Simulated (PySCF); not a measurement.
**Basis-set dependence of population analyses: `F/C=C/C(F)F`**

Compound: C3H3F3.
Cartesian coordinates in Å at the PBE0-D3(BJ)/def2-SVP level; atoms count from 1:
```
atom  x, y, z in Å
F1     2.5261   -0.1702   -0.4429
C2     1.2842    0.2731   -0.3398
C3     0.2828   -0.5049    0.0555
C4    -1.1145   -0.0009    0.1735
F5    -1.5693   -0.1804    1.4363
F6    -1.1811    1.3212   -0.1078
H7     1.1761    1.3264   -0.6132
H8     0.4620   -1.5529    0.3082
H9    -1.8116   -0.5258   -0.5056
```

PBE0 throughout (PySCF), one geometry, spherical d and f functions. The structure is a single PBE0-D3(BJ)/def2-SVP conformer in the gas phase; no vibrational or solvent corrections. Atoms taken as equivalent share a column and are averaged. The first 7 of 8 kinds of atom are listed.

Mulliken charges (e):

```csv
basis,functions,F1,C2,C3,C4,F5/F6,H7,H8
STO-3G,33,-0.059,+0.028,-0.149,+0.151,-0.113,+0.094,+0.092
6-31G,60,-0.300,+0.182,-0.262,+0.399,-0.310,+0.207,+0.215
pcSseg-0,60,-0.339,+0.210,-0.415,+0.490,-0.361,+0.262,+0.272
6-31G*,90,-0.286,+0.205,-0.334,+0.506,-0.319,+0.192,+0.206
cc-pVDZ,99,-0.155,+0.213,-0.215,+0.430,-0.203,+0.047,+0.051
def2-SVP,99,-0.192,+0.218,-0.224,+0.488,-0.231,+0.061,+0.075
pcSseg-1,117,-0.256,+0.272,-0.367,+0.572,-0.299,+0.122,+0.150
aug-cc-pVDZ,165,-0.455,+0.670,+0.379,+1.324,-0.456,-0.328,-0.458
"6-311+G(2d,p)",180,-0.261,+0.080,+0.061,+0.241,-0.275,+0.157,+0.126
def2-TZVP,204,-0.167,+0.088,-0.207,+0.294,-0.188,+0.143,+0.148
cc-pVTZ,222,-0.147,+0.117,-0.263,+0.380,-0.186,+0.114,+0.140
IGLO-III,240,-0.221,+0.145,-0.087,+0.295,-0.231,+0.121,+0.113
```

IAO charges (e):

```csv
basis,functions,F1,C2,C3,C4,F5/F6,H7,H8
STO-3G,33,-0.074,+0.030,-0.248,+0.188,-0.141,+0.132,+0.146
6-31G,60,-0.231,+0.143,-0.252,+0.393,-0.284,+0.175,+0.183
pcSseg-0,60,-0.220,+0.150,-0.265,+0.394,-0.279,+0.169,+0.179
6-31G*,90,-0.242,+0.177,-0.262,+0.453,-0.297,+0.160,+0.171
cc-pVDZ,99,-0.242,+0.174,-0.263,+0.450,-0.297,+0.162,+0.173
def2-SVP,99,-0.242,+0.177,-0.258,+0.451,-0.298,+0.159,+0.171
pcSseg-1,117,-0.249,+0.177,-0.261,+0.451,-0.303,+0.166,+0.175
aug-cc-pVDZ,165,-0.256,+0.177,-0.260,+0.455,-0.307,+0.170,+0.180
"6-311+G(2d,p)",180,-0.257,+0.177,-0.260,+0.454,-0.307,+0.171,+0.180
def2-TZVP,204,-0.256,+0.181,-0.263,+0.461,-0.308,+0.168,+0.179
cc-pVTZ,222,-0.254,+0.179,-0.264,+0.460,-0.306,+0.168,+0.178
IGLO-III,240,-0.257,+0.178,-0.262,+0.457,-0.308,+0.171,+0.180
```

Hirshfeld charges (e):

| basis | functions | F1 | C2 | C3 | C4 | F5/F6 | H7 | H8 |
| --- | --- | --- | --- | --- | --- | --- | --- | --- |
| STO-3G | 33 | -0.013 | +0.045 | -0.102 | +0.169 | -0.083 | +0.032 | +0.032 |
| 6-31G | 60 | -0.077 | +0.056 | -0.095 | +0.160 | -0.112 | +0.065 | +0.065 |
| pcSseg-0 | 60 | -0.067 | +0.059 | -0.099 | +0.157 | -0.106 | +0.060 | +0.057 |
| 6-31G* | 90 | -0.068 | +0.053 | -0.097 | +0.150 | -0.103 | +0.061 | +0.061 |
| cc-pVDZ | 99 | -0.058 | +0.048 | -0.103 | +0.141 | -0.093 | +0.057 | +0.058 |
| def2-SVP | 99 | -0.065 | +0.054 | -0.102 | +0.147 | -0.098 | +0.058 | +0.059 |
| pcSseg-1 | 117 | -0.070 | +0.056 | -0.101 | +0.149 | -0.101 | +0.059 | +0.060 |
| aug-cc-pVDZ | 165 | -0.073 | +0.053 | -0.102 | +0.141 | -0.102 | +0.063 | +0.068 |
| 6-311+G(2d,p) | 180 | -0.076 | +0.055 | -0.101 | +0.144 | -0.104 | +0.064 | +0.068 |
| def2-TZVP | 204 | -0.072 | +0.054 | -0.101 | +0.141 | -0.101 | +0.062 | +0.066 |
| cc-pVTZ | 222 | -0.069 | +0.053 | -0.102 | +0.141 | -0.099 | +0.060 | +0.064 |
| IGLO-III | 240 | -0.073 | +0.054 | -0.101 | +0.141 | -0.102 | +0.063 | +0.067 |

ESP-fitted charges (e):

```json
{"basis": "STO-3G", "functions": "33", "F1": "-0.060", "C2": "+0.123", "C3": "-0.299", "C4": "+0.238", "F5/F6": "-0.114", "H7": "+0.069", "H8": "+0.132"}
{"basis": "6-31G", "functions": "60", "F1": "-0.199", "C2": "+0.258", "C3": "-0.474", "C4": "+0.491", "F5/F6": "-0.245", "H7": "+0.120", "H8": "+0.235"}
{"basis": "pcSseg-0", "functions": "60", "F1": "-0.202", "C2": "+0.269", "C3": "-0.519", "C4": "+0.533", "F5/F6": "-0.256", "H7": "+0.129", "H8": "+0.244"}
{"basis": "6-31G*", "functions": "90", "F1": "-0.117", "C2": "+0.085", "C3": "-0.336", "C4": "+0.277", "F5/F6": "-0.168", "H7": "+0.148", "H8": "+0.199"}
{"basis": "cc-pVDZ", "functions": "99", "F1": "-0.126", "C2": "+0.114", "C3": "-0.367", "C4": "+0.333", "F5/F6": "-0.184", "H7": "+0.142", "H8": "+0.202"}
{"basis": "def2-SVP", "functions": "99", "F1": "-0.144", "C2": "+0.153", "C3": "-0.393", "C4": "+0.369", "F5/F6": "-0.197", "H7": "+0.135", "H8": "+0.207"}
{"basis": "pcSseg-1", "functions": "117", "F1": "-0.147", "C2": "+0.141", "C3": "-0.403", "C4": "+0.370", "F5/F6": "-0.203", "H7": "+0.150", "H8": "+0.218"}
{"basis": "aug-cc-pVDZ", "functions": "165", "F1": "-0.151", "C2": "+0.151", "C3": "-0.393", "C4": "+0.294", "F5/F6": "-0.186", "H7": "+0.145", "H8": "+0.227"}
{"basis": "6-311+G(2d,p)", "functions": "180", "F1": "-0.147", "C2": "+0.125", "C3": "-0.378", "C4": "+0.282", "F5/F6": "-0.186", "H7": "+0.158", "H8": "+0.228"}
{"basis": "def2-TZVP", "functions": "204", "F1": "-0.141", "C2": "+0.128", "C3": "-0.383", "C4": "+0.290", "F5/F6": "-0.182", "H7": "+0.152", "H8": "+0.223"}
{"basis": "cc-pVTZ", "functions": "222", "F1": "-0.134", "C2": "+0.112", "C3": "-0.358", "C4": "+0.274", "F5/F6": "-0.176", "H7": "+0.151", "H8": "+0.212"}
{"basis": "IGLO-III", "functions": "240", "F1": "-0.144", "C2": "+0.128", "C3": "-0.372", "C4": "+0.275", "F5/F6": "-0.181", "H7": "+0.151", "H8": "+0.222"}
```

Some averages cover members that differ in this geometry, most widely: F5/F6, Mulliken in 6-311+G(2d,p) -0.307 to -0.242 e.

Question: Which scheme is steadiest as the basis changes?

Answer: Largest range over the bases for any column: Hirshfeld 0.06 e, IAO 0.27 e, ESP-fitted 0.29 e, Mulliken 1.17 e. Hirshfeld charges move least and Mulliken charges most, counted in e. Without the minimal STO-3G basis the ranges are Hirshfeld 0.02, IAO 0.07, ESP-fitted 0.26, Mulliken 1.08 e.

Question: How much do the charges still move between the two largest bases, cc-pVTZ and IGLO-III?

Answer: At most, over all atoms: Mulliken 0.176 e, IAO 0.004 e, Hirshfeld 0.005 e, ESP-fitted 0.017 e.

Question: What do the same runs give for the total energy, the frontier levels and the dipole moment?

Answer: 
```json
{"basis": "STO-3G", "energy (Eh)": "-409.4690", "HOMO (eV)": "-5.01", "LUMO (eV)": "3.29", "μ (D)": "0.82"}
{"basis": "6-31G", "energy (Eh)": "-415.0868", "HOMO (eV)": "-8.07", "LUMO (eV)": "-0.15", "μ (D)": "1.58"}
{"basis": "pcSseg-0", "energy (Eh)": "-414.2346", "HOMO (eV)": "-8.29", "LUMO (eV)": "-0.36", "μ (D)": "1.62"}
{"basis": "6-31G*", "energy (Eh)": "-415.1822", "HOMO (eV)": "-7.76", "LUMO (eV)": "0.18", "μ (D)": "1.26"}
{"basis": "cc-pVDZ", "energy (Eh)": "-415.2168", "HOMO (eV)": "-7.91", "LUMO (eV)": "-0.04", "μ (D)": "1.30"}
{"basis": "def2-SVP", "energy (Eh)": "-414.8806", "HOMO (eV)": "-8.04", "LUMO (eV)": "-0.16", "μ (D)": "1.35"}
{"basis": "pcSseg-1", "energy (Eh)": "-415.1623", "HOMO (eV)": "-8.15", "LUMO (eV)": "-0.33", "μ (D)": "1.42"}
{"basis": "aug-cc-pVDZ", "energy (Eh)": "-415.2530", "HOMO (eV)": "-8.17", "LUMO (eV)": "-0.52", "μ (D)": "1.42"}
{"basis": "6-311+G(2d,p)", "energy (Eh)": "-415.3319", "HOMO (eV)": "-8.20", "LUMO (eV)": "-0.52", "μ (D)": "1.45"}
{"basis": "def2-TZVP", "energy (Eh)": "-415.3745", "HOMO (eV)": "-8.13", "LUMO (eV)": "-0.37", "μ (D)": "1.38"}
{"basis": "cc-pVTZ", "energy (Eh)": "-415.3528", "HOMO (eV)": "-8.08", "LUMO (eV)": "-0.27", "μ (D)": "1.34"}
{"basis": "IGLO-III", "energy (Eh)": "-415.3809", "HOMO (eV)": "-8.17", "LUMO (eV)": "-0.47", "μ (D)": "1.41"}
```

The dipole is fixed by the density alone, so its range of 0.80 D shows that the density itself changes with the basis, not only its division among atoms.

Cost: 12 timed runs behind this (inputs of 9 atoms) took 2.1 to 33 s of wall time each (median 7.6 s), on one thread of Arm Neoverse V1. Of these: PBE0/STO-3G NMR shielding, 2.1 s; PBE0/6-31G NMR shielding, 3.9 s; PBE0/6-31G* NMR shielding, 7.2 s; PBE0/6-311+G(2d,p) NMR shielding, 19 s; PBE0/def2-TZVP NMR shielding, 26 s; PBE0/IGLO-III NMR shielding, 33 s. This isn't a like-for-like benchmark. The hosts were shared with other jobs.
